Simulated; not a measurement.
`CC1(F)C=C1`, charge 0, multiplicity 1.

Q: Give a relaxed structure at PBE0-D4/def2-TZVP. (An estimate is asked.)

A: The calculation gave: 
Z-matrix (Å, degrees):
```
C
C 1 1.498
H 1 1.090 2 110.4
H 1 1.092 2 110.4 3 -120.3
H 1 1.092 2 110.4 3 120.3
F 2 1.398 1 108.4 3 180.0
C 2 1.462 1 126.8 3 33.7
C 2 1.462 1 126.8 3 -33.8
H 7 1.078 2 147.4 1 70.4
H 8 1.078 2 147.4 1 -70.4
```
Point group Cs.
This is one stationary point; other conformers may exist.

Wall-clock time of a run on this molecule: PBE0-D4/def2-TZVP vibrational analysis, 3.4 min. It ran on 2 threads of Arm Neoverse V1. Shared host; development build.
